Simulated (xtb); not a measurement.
xtb input:

```bash
xtb mol.xyz --gfnff --opt tight --chrg 0 --uhf 0
```
mol.xyz:
```
3

O      0.02204159     1.10436371    -0.00118827
H     -0.92327012     1.31460394     0.01604549
Cl     0.04393750    -0.59703021    -0.00038467
```

Predict the final energy.

-0.24673 Eh (GFN-FF).
